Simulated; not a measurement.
Born–Oppenheimer molecular dynamics of C2H2Li (5 atoms, charge 1, multiplicity 1). It starts from a relaxed structure.

Method: RKS r2SCAN-D4/def2-SVP.

```
ensemble                      : NVE (velocity Verlet)
time step                     : 0.5 fs
steps asked                   : 150
starting velocities drawn for : 300 K
seed                          : 932210
```

First frame:

```xyz
5
Properties=species:S:1:pos:R:3
Li -2.444 0.674 -0.859
C -0.532 0.145 -0.186
C 0.641 -0.178 0.226
H 0.911 -1.229 0.434
H 1.423 0.587 0.386
```

(1) What does the run give?

(2) What happens to the structure?

(3) How do temperature and energy run in time?

Results:

(1) The run went to its last step.

```json
{
 "steps done": "150",
 "time covered": "75 fs",
 "mean temperature over the second half": "145 K",
 "spread of the potential energy over the second half": "3.6 meV per atom",
 "mean potential energy of the second half above the start": "12.1 meV per atom"
}
```

The conserved energy stayed within 0.31 meV per atom of its start (net change 0.16 meV per atom), so the integration is sound. Over the second half the temperature averaged 0.48 of the 300 K drawn at the start: a run that starts near a minimum puts about half its kinetic energy into the potential. A run of 0.075 ps of so small a system gives no equilibrium averages.

(2) The same pairs are bonded in the first frame and the last. Pairs count as bonded within 1.25 times the sum of covalent radii (0.12 Å more for H–H). Another seed would give other details.

(3) 
```csv
time (fs),T (K),potential energy less start (eV),conserved less start (meV/atom)
0.0,300,0.000,0.00
6.0,220,0.031,0.02
12.0,170,0.051,0.13
18.0,156,0.057,0.16
24.0,56,0.096,0.26
30.0,83,0.085,0.30
36.0,97,0.080,0.22
42.0,194,0.042,0.07
48.0,205,0.037,0.06
54.0,158,0.055,0.11
60.0,130,0.067,0.15
66.0,83,0.085,0.23
72.0,113,0.074,0.22
```

The run took 5.5 min on 1 thread of Intel(R) Xeon(R) Platinum 8259CL CPU @ 2.50GHz (Skylake/Cascade Lake) (shared host), peak memory 0.13 GiB.
